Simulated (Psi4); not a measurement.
**CH6N+ (methanamine, conjugate acid): SCS-DLPNO-MP2/2ZaPa-NR (density fitting, density fitting for correlation, pno convergence normal)**

Aim: the energy difference between two shapes of CH6N+ (methanamine, conjugate acid) at SCS-DLPNO-MP2/2ZaPa-NR (density fitting, density fitting for correlation, pno convergence normal), from 2 runs. 

The calculation is run with Psi4 1.11.

3 further runs of the same task are left out: 1 that didn't finish, 2 set aside as unsound or not needed.

## Step 1: The molecule

CH6N+: 8 atoms, total charge +1, spin state singlet. As SMILES, `C[NH3+]`. Geometry: relaxed at PBE0-D4/def2-TZVP.

Bond lengths: C1–N2 1.497 Å, C1–H3 1.087 Å, C1–H4 1.088 Å, C1–H5 1.087 Å, N2–H6 1.023 Å, N2–H7 1.023 Å, N2–H8 1.023 Å. Some angles: C1–N2–H6 111.4°, C1–N2–H7 111.4°, C1–N2–H8 111.4°, N2–C1–H3 108.5°, N2–C1–H4 108.5°, N2–C1–H5 108.5°, H6–N2–H7 107.4°, H6–N2–H8 107.4°, H7–N2–H8 107.4°, H3–C1–H4 110.4°.

## Step 2: A single-point energy at SCS-DLPNO-MP2/2ZaPa-NR (density fitting, density fitting for correlation, pno convergence normal)

ch6n.xyz

```xyz
8
CH6N
C     -0.225100     0.293000    -0.663400
N      0.218700    -0.284600     0.644500
H     -0.041000    -0.440800    -1.444600
H     -1.286800     0.519400    -0.597800
H      0.345600     1.199300    -0.851500
H      0.065500     0.371300     1.413900
H      1.214900    -0.515300     0.632300
H     -0.291800    -1.142300     0.866700
```

run.py

```python
import psi4

psi4.set_memory(1600000000)
psi4.set_num_threads(1)
psi4.core.set_output_file('output.dat', False)

with open('ch6n.xyz') as f:
    atoms = ''.join(f.readlines()[2:])
m = psi4.geometry('1 1\n' + atoms + 'symmetry c1')

psi4.set_options({
    'scf_type': 'df',
    'pno_convergence': 'normal',
})

e, wfn = psi4.energy('scs-dlpno-mp2/2ZaPa-NR', return_wfn=True)
print('E =', round(e, 9))
```

Run with:

```console
$ python run.py
```

output.dat:

```text
[...]
  Running in c1 symmetry.
[...]
  Nuclear repulsion =   47.967518291850354
[...]
  Multiplicity = 1
[...]
  Nalpha       = 9
  Nbeta        = 9
[...]
    Number of basis functions: 72
[...]
   @DF-RHF iter   1:   -95.51767219935785   -8.51091e-02   4.66582e-03 DIIS/ADIIS
[...]
    Orbital Energies [Eh]
    ---------------------
    Doubly Occupied:
       1A    -15.913186     2A    -11.495296     3A     -1.530716
       4A     -1.177848     5A     -0.988385     6A     -0.988353
       7A     -0.868598     8A     -0.780730     9A     -0.780669
[...]
  @DF-RHF Final Energy:   -95.59490459196661
   => Energetics <=
    Nuclear Repulsion Energy =             47.9675182918503538
    One-Electron Energy =                -218.0772831416395547
    Two-Electron Energy =                  74.5148602578225905
    Total Energy =                        -95.5949045919666105
[...]
 Multipole Moments:
 ------------------------------------------------------------------------------------
     Multipole            Electronic (a.u.)      Nuclear  (a.u.)        Total (a.u.)
 ------------------------------------------------------------------------------------
 L = 1.  Multiply by 2.5417464519 to convert [e a0] to [Debye]
 Dipole X            :          0.3168492           -0.0591378            0.2577114
 Dipole Y            :         -0.4120800            0.0767526           -0.3353273
 Dipole Z            :          0.9333684           -0.1740875            0.7592809
 Magnitude           :                                                    0.8691186
[...]
  @LMP2 iter   5:  -0.332742640135 -3.489e-09  1.943e-07
[...]
```

The script printed:

```text
E = -95.931291149
```

Wall time 1.6 s (1 thread of Intel Xeon 6975P-C (Granite Rapids), shared host); peak memory 0.21 GiB.

## Step 3: The distorted shape at the same level

ch6n.sdf

```

     RDKit          3D

  8  7  0  0  0  0  0  0  0  0999 V2000
   -0.1294    0.1630   -0.8090 C   0  0  0  0  0  0  0  0  0  0  0  0
    0.2971   -0.2566    0.6251 N   0  0  0  0  0  0  0  0  0  0  0  0
   -0.1875   -0.3454   -1.2138 H   0  0  0  0  0  0  0  0  0  0  0  0
   -1.2881    0.5272   -0.6747 H   0  0  0  0  0  0  0  0  0  0  0  0
    0.1959    1.0826   -0.7556 H   0  0  0  0  0  0  0  0  0  0  0  0
    0.0349    0.3707    1.2793 H   0  0  0  0  0  0  0  0  0  0  0  0
    1.2616   -0.6064    0.5924 H   0  0  0  0  0  0  0  0  0  0  0  0
   -0.3213   -1.1324    0.9514 H   0  0  0  0  0  0  0  0  0  0  0  0
  2  1  1  0
  3  1  1  0
  4  1  1  0
  5  1  1  0
  6  2  1  0
  7  2  1  0
  8  2  1  0
M  CHG  1   2   1
M  END
$$$$
```

ch6n_ase.py

```python
import numpy as np
from ase.calculators.psi4 import Psi4
from ase.io import read

a = read('ch6n.sdf')
calc = Psi4(atoms=a, method='scs-dlpno-mp2', basis='2ZaPa-NR', memory='1600MB', num_threads=1, charge=1, multiplicity=1, label='calc')
calc.psi4.set_options({'scf_type': 'df', 'pno_convergence': 'normal'})
a.calc = calc

print(f'energy: {a.get_potential_energy():.6f} eV')
```

Run with:

```console
$ python ch6n_ase.py
```

calc.dat:

```text
[...]
  Running in c1 symmetry.
[...]
  Nuclear repulsion =   49.766380402138680
[...]
  Multiplicity = 1
[...]
  Nalpha       = 9
  Nbeta        = 9
[...]
    Number of basis functions: 72
[...]
   @DF-RHF iter   1:   -95.07243535906323    1.66783e-01   5.79351e-03 DIIS/ADIIS
[...]
    Orbital Energies [Eh]
    ---------------------
    Doubly Occupied:
       1A    -15.911467     2A    -11.494757     3A     -1.524150
       4A     -1.260492     5A     -1.031881     6A     -0.991629
       7A     -0.914274     8A     -0.837798     9A     -0.724515
[...]
  @DF-RHF Final Energy:   -95.18890464316891
   => Energetics <=
    Nuclear Repulsion Energy =             49.7663804021386795
    One-Electron Energy =                -220.5286442293461278
    Two-Electron Energy =                  75.5733591840385373
    Total Energy =                        -95.1889046431689110
[...]
 Multipole Moments:
 ------------------------------------------------------------------------------------
     Multipole            Electronic (a.u.)      Nuclear  (a.u.)        Total (a.u.)
 ------------------------------------------------------------------------------------
 L = 1.  Multiply by 2.5417464519 to convert [e a0] to [Debye]
 Dipole X            :          0.7555506           -0.6898773            0.0656734
 Dipole Y            :         -0.4909919            0.2090423           -0.2819496
 Dipole Z            :          0.5223540            0.3018079            0.8241619
 Magnitude           :                                                    0.8735281
[...]
  @LMP2 iter   5:  -0.332683245327 -7.296e-09  2.976e-07
[...]
```

On the terminal:

```text
energy: -2599.354805 eV
```

Wall time 1.6 s (1 thread of Intel Xeon 6975P-C (Granite Rapids), shared host); peak memory 0.23 GiB.

## Step 4: Results

At SCS-DLPNO-MP2/2ZaPa-NR (density fitting, density fitting for correlation, pno convergence normal):

| quantity | value |
| --- | --- |
| first shape: total energy | -95.93129 Eh |
| first shape: HOMO energy (Hartree–Fock orbitals) | -21.24 eV |
| first shape: LUMO energy (Hartree–Fock orbitals) | -3.47 eV |
| first shape: HOMO–LUMO gap (Hartree–Fock orbitals) | 17.77 eV |
| first shape: correlation energy | -336.4 mEh |
| distorted shape: total energy | -95.52453 Eh |
| distorted shape: HOMO energy (Hartree–Fock orbitals) | -19.72 eV |
| distorted shape: LUMO energy (Hartree–Fock orbitals) | -3.53 eV |
| distorted shape: HOMO–LUMO gap (Hartree–Fock orbitals) | 16.18 eV |
| distorted shape: correlation energy | -335.6 mEh |
| energy change with the atoms displaced | 11.069 eV |

What this shows: With the atoms displaced the energy rises by 11.07 eV (255 kcal/mol). The first shape isn't relaxed at this level, so the change isn't measured from a minimum.
